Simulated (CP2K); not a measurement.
# C2H4O2 (acetic acid): AM1, part 2 of 2

CP2K 2026.2. The steps go on from the part before.

## 3. The doublet cation at the same level

The input, mol.inp:

```
&GLOBAL
  PROJECT_NAME mol
  RUN_TYPE ENERGY
  PRINT_LEVEL MEDIUM
&END GLOBAL

&FORCE_EVAL
  METHOD QS
  &DFT
    CHARGE 1
    MULTIPLICITY 2
    UKS T
    &QS
      METHOD AM1
      EPS_DEFAULT 1.0E-10
      &SE
        &COULOMB
          CUTOFF [angstrom] 50
          RC_RANGE [angstrom] 0
        &END COULOMB
        &EXCHANGE
          CUTOFF [angstrom] 50
          RC_RANGE [angstrom] 0
        &END EXCHANGE
      &END SE
    &END QS
    &POISSON
      PERIODIC NONE
      POISSON_SOLVER ANALYTIC
    &END POISSON
    # self-consistent field
    &SCF
      SCF_GUESS ATOMIC
      EPS_SCF 1.0E-07
      MAX_SCF 80
      ADDED_MOS 4
      &DIAGONALIZATION
        ALGORITHM STANDARD
      &END DIAGONALIZATION
      &MIXING
        METHOD DIRECT_P_MIXING
        ALPHA 0.4
      &END MIXING
    &END SCF
    # extra output
    &PRINT
      &MOMENTS
        PERIODIC F
        REFERENCE COM
        MAX_MOMENT 1
      &END MOMENTS
      &MO ON
        ENERGIES T
        OCCUPATION_NUMBERS T
        NDIGITS 6
        &EACH
          QS_SCF 0
        &END EACH
        ADD_LAST NUMERIC
      &END MO
      &HIRSHFELD OFF
      &END HIRSHFELD
    &END PRINT
  &END DFT
  &SUBSYS
    # box in angstrom
    &CELL
      ABC [angstrom] 10.2 11.6 9.7
      PERIODIC NONE
    &END CELL
    &COORD
      C      4.805050     7.033350     4.994150
      C      5.112050     5.628850     5.405350
      O      6.192850     5.202350     5.705350
      O      4.007150     4.859350     5.404750
      H      4.366150     7.037750     3.994650
      H      4.067750     7.464250     5.674050
      H      5.716550     7.624650     5.005950
      H      4.288850     3.975350     5.679150
    &END COORD
  &END SUBSYS
&END FORCE_EVAL
```

Command:

```
OMP_NUM_THREADS=1 cp2k.psmp -i mol.inp -o mol.out
```

What it wrote:

```text
CP2K| version string:                                       CP2K version 2026.2
 CP2K| Input file name                                                   mol.inp

 GLOBAL| Basis set file name                                           BASIS_SET
 GLOBAL| Potential file name                                           POTENTIAL
 GLOBAL| Coordinate file name                                      __STD_INPUT__
 GLOBAL| Method name                                                        CP2K
 GLOBAL| Project name                                                        mol
 GLOBAL| Run type                                                         ENERGY
 GLOBAL| FFT library                                                       FFTW3
 GLOBAL| Diagonalization library                                       ScaLAPACK
 GLOBAL| Global print level                                               MEDIUM
 GLOBAL| Total number of message passing processes                             1
 GLOBAL| Number of threads for this process                                    1
 GLOBAL| CPU model name                                                  UNKNOWN

 CELL| Volume [angstrom^3]:                                          1147.704000
 CELL| Vector a [angstrom]:      10.200     0.000     0.000   |a| =    10.200000
 CELL| Vector b [angstrom]:       0.000    11.600     0.000   |b| =    11.600000
 CELL| Vector c [angstrom]:       0.000     0.000     9.700   |c| =     9.700000
 CELL| Angle (b,c), alpha [degree]:                                    90.000000
 CELL| Angle (a,c), beta  [degree]:                                    90.000000
 CELL| Angle (a,b), gamma [degree]:                                    90.000000
 CELL| Numerically orthorhombic:                                             YES
 CELL| Periodicity                                                          NONE

 GENERATE|  Preliminary Number of Bonds generated:                             0
 GENERATE|  Achieved consistency in connectivity generation.

                                   2008 - 2015

 SEMIEMPIRICAL|                             Coulomb Integral cutoff/taper values
 SEMIEMPIRICAL| Cutoff [a.u.]                                             94.486
 SEMIEMPIRICAL| Taper  [a.u.]                                             94.486
 SEMIEMPIRICAL| Range  [a.u.]                                              0.000

 SEMIEMPIRICAL|                            Exchange Integral cutoff/taper values
 SEMIEMPIRICAL| Cutoff [a.u.]                                             94.486
 SEMIEMPIRICAL| Taper  [a.u.]                                             94.486
 SEMIEMPIRICAL| Range  [a.u.]                                              0.000

 ATOMIC KIND INFORMATION

  1. Atomic kind: C                                     Number of atoms:       2

     Orbital Basis Set                                             Carbon_STO-6G

       Number of orbital shell sets:                                           2
       Number of orbital shells:                                               2
       Number of primitive Cartesian functions:                               12
       Number of Cartesian basis functions:                                    4
       Number of spherical basis functions:                                    4
       Norm type:                                                              2

     AE Potential information for                                         Carbon
       Gaussian exponent of the core charge distribution:               3.373250
       Electronic configuration (s p d ...):                       2   2   0   0

  2. Atomic kind: O                                     Number of atoms:       2

     Orbital Basis Set                                             Oxygen_STO-6G

       Number of orbital shell sets:                                           2
       Number of orbital shells:                                               2
       Number of primitive Cartesian functions:                               12
       Number of Cartesian basis functions:                                    4
       Number of spherical basis functions:                                    4
       Norm type:                                                              2

     AE Potential information for                                         Oxygen
       Gaussian exponent of the core charge distribution:               3.753049
       Electronic configuration (s p d ...):                       2   4   0   0

  3. Atomic kind: H                                     Number of atoms:       4

     Orbital Basis Set                                           Hydrogen_STO-6G

       Number of orbital shell sets:                                           1
       Number of orbital shells:                                               1
       Number of primitive Cartesian functions:                                6
       Number of Cartesian basis functions:                                    1
       Number of spherical basis functions:                                    1
       Norm type:                                                              2

     AE Potential information for                                       Hydrogen
       Gaussian exponent of the core charge distribution:              12.500000
       Electronic configuration (s p d ...):                       1   0   0   0

 MOLECULE KIND INFORMATION

 All atoms are their own molecule, skipping detailed information

 TOTAL NUMBERS AND MAXIMUM NUMBERS

  Total number of            - Atomic kinds:                                   3
                             - Atoms:                                          8
                             - Shell sets:                                    12
                             - Shells:                                        12
                             - Primitive Cartesian functions:                 72
                             - Cartesian basis functions:                     20
                             - Spherical basis functions:                     20

  Maximum angular momentum of the orbital basis functions:                     1

 MODULE QUICKSTEP: ATOMIC COORDINATES IN ANGSTROM

   Atom Kind Element         X             Y             Z       Z(eff)     Mass
      1    1 C     6      4.805050      7.033350      4.994150   4.0000  12.0107
      2    1 C     6      5.112050      5.628850      5.405350   4.0000  12.0107
      3    2 O     8      6.192850      5.202350      5.705350   6.0000  15.9994
      4    2 O     8      4.007150      4.859350      5.404750   6.0000  15.9994
      5    3 H     1      4.366150      7.037750      3.994650   1.0000   1.0079
      6    3 H     1      4.067750      7.464250      5.674050   1.0000   1.0079
      7    3 H     1      5.716550      7.624650      5.005950   1.0000   1.0079
      8    3 H     1      4.288850      3.975350      5.679150   1.0000   1.0079

 SCF PARAMETERS         Density guess:                                    ATOMIC
                        --------------------------------------------------------
                        max_scf:                                              80
                        max_scf_history:                                       0
                        max_diis:                                              4
                        --------------------------------------------------------
                        eps_scf:                                        1.00E-07
                        eps_scf_history:                                0.00E+00
                        eps_diis:                                       1.00E-01
                        eps_eigval:                                     1.00E-05
                        --------------------------------------------------------
                        level_shift [a.u.]:                             0.000000
                        added MOs                                         4    4
                        --------------------------------------------------------
                        Mixing method:                           DIRECT_P_MIXING
                        --------------------------------------------------------
                        No outer SCF

 PW_GRID| Information for grid number                                          1
 PW_GRID| Cutoff [a.u.]                                                      1.0
 PW_GRID| spherical cutoff:                                                   NO
 PW_GRID|   Bounds   1             -4       4                Points:           9
 PW_GRID|   Bounds   2             -4       4                Points:           9
 PW_GRID|   Bounds   3             -4       4                Points:           9
 PW_GRID| Volume element (a.u.^3)   10.62         Volume (a.u.^3)      7745.0906
 PW_GRID| Grid span                                                    FULLSPACE

 POISSON| Solver                                                        ANALYTIC
 POISSON| Periodicity                                                       NONE

 Extrapolation method: initial_guess

 Spin 1

 Number of electrons:                                                         12
 Number of occupied orbitals:                                                 12
 Number of molecular orbitals:                                                16

 Spin 2

 Number of electrons:                                                         11
 Number of occupied orbitals:                                                 11
 Number of molecular orbitals:                                                15

 Number of orbital functions:                                                 20
 Number of independent orbital functions:                                     20

 SCF WAVEFUNCTION OPTIMIZATION

  Step     Update method      Time    Convergence         Total energy    Change
  ------------------------------------------------------------------------------
     1 P_Mix/Diag. 0.40E+00    0.0     0.43207854       -28.0637309295 -2.81E+01
     2 P_Mix/Diag. 0.40E+00    0.0     0.23391988       -30.2464512068 -2.18E+00
     3 P_Mix/Diag. 0.40E+00    0.0     0.16366579       -31.7955369283 -1.55E+00
     4 P_Mix/Diag. 0.40E+00    0.0     0.16814333       -32.8250815429 -1.03E+00
     5 P_Mix/Diag. 0.40E+00    0.0     0.17677331       -33.4852940233 -6.60E-01
     6 P_Mix/Diag. 0.40E+00    0.0     0.16690654       -33.9007518604 -4.15E-01
     7 P_Mix/Diag. 0.40E+00    0.0     0.14940309       -34.1600373873 -2.59E-01
     8 P_Mix/Diag. 0.40E+00    0.0     0.12929169       -34.3217175081 -1.62E-01
     9 P_Mix/Diag. 0.40E+00    0.0     0.10906338       -34.4230201029 -1.01E-01
    10 P_Mix/Diag. 0.40E+00    0.0     0.09006914       -34.4870848492 -6.41E-02
    11 DIIS/Diag.  0.80E-02    0.0     0.17318604       -34.5281185635 -4.10E-02
    12 P_Mix/Diag. 0.40E+00    0.0     0.00434027       -34.6114160923 -8.33E-02
    13 DIIS/Diag.  0.68E-03    0.0     0.00496360       -34.6114590798 -4.30E-05
    14 DIIS/Diag.  0.14E-02    0.0     0.00150428       -34.6115949007 -1.36E-04
    15 DIIS/Diag.  0.16E-02    0.0     0.00143770       -34.6115709762  2.39E-05
    16 DIIS/Diag.  0.18E-02    0.0     0.00073022       -34.6115434464  2.75E-05
    17 DIIS/Diag.  0.17E-02    0.0     0.01253886       -34.6115577579 -1.43E-05
    18 DIIS/Diag.  0.84E-04    0.0     0.00038420       -34.6116807258 -1.23E-04
    19 DIIS/Diag.  0.22E-04    0.0     0.00010774       -34.6116809140 -1.88E-07
    20 DIIS/Diag.  0.91E-05    0.0     0.00003558       -34.6116809454 -3.14E-08
    21 DIIS/Diag.  0.26E-05    0.0     0.00001184       -34.6116809491 -3.77E-09
    22 DIIS/Diag.  0.13E-05    0.0     0.00000424       -34.6116809495 -3.91E-10
    23 DIIS/Diag.  0.59E-06    0.0     0.00000244       -34.6116809496 -5.27E-11
    24 DIIS/Diag.  0.26E-06    0.0     0.00000078       -34.6116809496 -1.40E-11
    25 DIIS/Diag.  0.15E-06    0.0     0.00000023       -34.6116809496 -1.86E-12
    26 DIIS/Diag.  0.18E-06    0.0     0.00000070       -34.6116809496  1.35E-13
    27 DIIS/Diag.  0.74E-07    0.0     0.00000039       -34.6116809496 -7.60E-13
    28 DIIS/Diag.  0.12E-06    0.0     0.00000018       -34.6116809496  1.99E-13
    29 DIIS/Diag.  0.98E-07    0.0     0.00000007       -34.6116809496 -2.13E-13

  *** SCF run converged in    29 steps ***

  Core-core repulsion energy [eV]:                           1591.13867014974221
  Core Hamiltonian energy [eV]:                             -1494.71903550947604
  Two-electron integral energy [eV]:                        -2076.50274176108405
  Electronic energy [eV]:                                   -2532.97040639001762

  Total energy [eV]:                                         -941.83173624027586

  Atomic reference energy [eV]:                               948.44018885249727
  Heat of formation [kcal/mol]:                               152.39454963316035

 MO| ALPHA EIGENVALUES AND OCCUPATION NUMBERS
 MO|
 MO|  Index      Eigenvalue [a.u.]        Eigenvalue [eV]             Occupation
 MO|      1              -1.859085             -50.588272               1.000000
 MO|      2              -1.684560             -45.839206               1.000000
 MO|      3              -1.408802             -38.335465               1.000000
 MO|      4              -1.108698             -30.169203               1.000000
 MO|      5              -1.009065             -27.458054               1.000000
 MO|      6              -0.945682             -25.733317               1.000000
 MO|      7              -0.925537             -25.185130               1.000000
 MO|      8              -0.817840             -22.254563               1.000000
 MO|      9              -0.765294             -20.824699               1.000000
 MO|     10              -0.761232             -20.714183               1.000000
 MO|     11              -0.730887             -19.888434               1.000000
 MO|     12              -0.724428             -19.712677               1.000000
 MO|     13              -0.252958              -6.883335               0.000000
 MO|     14              -0.180366              -4.908016               0.000000
 MO|     15              -0.132050              -3.593274               0.000000
 MO|     16              -0.118174              -3.215672               0.000000
 MO| Sum:                                                              12.000000
 MO| E(Fermi):           -0.724428 a.u.        -19.712677 eV
 MO| Band gap:            0.471470 a.u.         12.829342 eV

 MO| BETA EIGENVALUES AND OCCUPATION NUMBERS
 MO|
 MO|  Index      Eigenvalue [a.u.]        Eigenvalue [eV]             Occupation
 MO|      1              -1.807321             -49.179712               1.000000
 MO|      2              -1.642473             -44.693951               1.000000
 MO|      3              -1.390456             -37.836245               1.000000
 MO|      4              -1.083762             -29.490652               1.000000
 MO|      5              -0.984076             -26.778075               1.000000
 MO|      6              -0.912154             -24.820983               1.000000
 MO|      7              -0.874467             -23.795452               1.000000
 MO|      8              -0.792837             -21.574183               1.000000
 MO|      9              -0.751795             -20.457394               1.000000
 MO|     10              -0.728074             -19.811911               1.000000
 MO|     11              -0.722460             -19.659134               1.000000
 MO|     12              -0.372707             -10.141868               0.000000
 MO|     13              -0.250095              -6.805418               0.000000
 MO|     14              -0.168900              -4.595998               0.000000
 MO|     15              -0.113191              -3.080076               0.000000
 MO| Sum:                                                              11.000000
 MO| E(Fermi):           -0.722460 a.u.        -19.659134 eV
 MO| Band gap:            0.349753 a.u.          9.517266 eV

 POPULATION ANALYSIS

 # Atom  Element  Kind  Atomic population (alpha,beta)   Net charge  Spin moment
      1     C        1           2.153676     2.044121    -0.197797     0.109555
      2     C        1           1.793463     1.899407     0.307130    -0.105944
      3     O        2           3.361524     2.480307     0.158169     0.881218
      4     O        2           3.116134     2.993990    -0.110124     0.122145
      5     H        3           0.403900     0.402498     0.193602     0.001402
      6     H        3           0.403907     0.402500     0.193593     0.001407
      7     H        3           0.414363     0.421315     0.164321    -0.006952
      8     H        3           0.353032     0.355863     0.291105    -0.002831
 # Total charge and spin        12.000000    11.000000     1.000000

 SE_DIPOLE| Dipole type                                             non-periodic
 SE_DIPOLE| Moment [a.u.]          -0.04359997      -0.06006940       0.00762111
 SE_DIPOLE| Moment [Debye]         -0.11082006      -0.15268117       0.01937092
 SE_DIPOLE| Derivative [a.u.]       0.00000000       0.00000000       0.00000000

 ENERGY| Total FORCE_EVAL ( QS ) energy [hartree]            -34.611680949601961

 MEMORY| Estimated peak process memory [MiB]                                 138

 -------------------------------------------------------------------------------
 ----                             MULTIGRID INFO                            ----
 -------------------------------------------------------------------------------
 total grid count     :           930              cutoff [a.u.]            1.00

 -------------------------------------------------------------------------------
 -                                                                             -
 -                                T I M I N G                                  -
 -                                                                             -
 -------------------------------------------------------------------------------
 SUBROUTINE                       CALLS  ASD         SELF TIME        TOTAL TIME
                                MAXIMUM       AVERAGE  MAXIMUM  AVERAGE  MAXIMUM
 CP2K                                 1  1.0    0.003    0.003    0.081    0.081
 qs_energies                          1  2.0    0.000    0.000    0.074    0.074
 scf_env_do_scf                       1  3.0    0.000    0.000    0.073    0.073
 scf_env_do_scf_inner_loop           29  4.0    0.002    0.002    0.073    0.073
 qs_scf_new_mos                      29  5.0    0.000    0.000    0.054    0.054
 calculate_dm_sparse                 58  6.0    0.000    0.000    0.034    0.034
 cp_dbcsr_plus_fm_fm_t               58  7.0    0.001    0.001    0.034    0.034
 dbcsr_multiply_generic              58  8.0    0.002    0.002    0.026    0.026
 qs_ks_update_qs_env                 29  5.0    0.000    0.000    0.014    0.014
 rebuild_ks_matrix                   29  6.0    0.000    0.000    0.014    0.014
 build_se_fock_matrix                29  7.0    0.000    0.000    0.013    0.013
 make_m2s                           116  9.0    0.001    0.001    0.013    0.013
 build_fock_matrix_coulomb           29  8.0    0.002    0.002    0.011    0.011
 dbcsr_finalize                    1005 10.3    0.002    0.002    0.008    0.008
 dbcsr_complete_redistribute        174  8.3    0.004    0.004    0.007    0.007
 -------------------------------------------------------------------------------

 -------------------------------------------------------------------------------
```

It took 0.35 s on 1 thread of Arm Neoverse V1, shared host.

## 4. Outcome

What follows sums up all 2 parts.

At AM1:

| quantity | value |
| --- | --- |
| singlet C2H4O2: total energy | -35.01238 Eh |
| singlet C2H4O2: dipole moment | 1.60 D |
| singlet C2H4O2: HOMO energy | -11.64 eV |
| singlet C2H4O2: LUMO energy | 1.14 eV |
| singlet C2H4O2: HOMO–LUMO gap | 12.79 eV |
| singlet C2H4O2: heat of formation | -99.1 kcal/mol |
| doublet cation: total energy | -34.61168 Eh |
| doublet cation: HOMO energy (highest over α and β) | -19.66 eV |
| doublet cation: LUMO energy (lowest over α and β) | -10.14 eV |
| doublet cation: heat of formation | 152.4 kcal/mol |
| vertical ionisation energy (to the doublet cation) | 10.904 eV |

What this shows: Removing an electron at fixed nuclei costs 10.90 eV (1052 kJ/mol).
